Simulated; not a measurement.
**Smallest direct gap on the k points sampled of zinc-blende ZnTe at several levels of theory**

No measured value is used here.

| level (code) | value (eV) | cell (Å³/atom) |
|---|---|---|
| LDA+SOC | 0.76 | 28.22 |
| PBE+SOC | ? | 28.22 |
| PBEsol+SOC | 0.91 | 28.22 |
| RPBE | 1.42 | 28.22 |
| r²SCAN+SOC | 1.58 | 28.22 |
| HSE06+SOC | ? | 28.22 |
| r²SCAN0 | 3.25 | 28.22 |
| r²SCANh | 2.34 | 28.53 |
| Hartree–Fock | ? | 28.22 |

**Question.** Complete the blanks.

**Answer.** 
- PBE+SOC, value (eV): 1.00
- HSE06+SOC, value (eV): 1.99
- Hartree–Fock, value (eV): 8.48

At these levels the smallest gap is indirect and lower: Hartree–Fock 8.21 eV. Computed values are for a static lattice. Levels without +SOC have no spin–orbit coupling; where heavier elements are present it shifts gaps, mostly down, and can invert bands.  Values are at the measured cell; r²SCANh at the level's own relaxed cell. Cutoffs and k meshes differ between the levels. The program's density-functional and Hartree–Fock values are scalar-relativistic unless marked +SOC, with PAW data made under PBE.
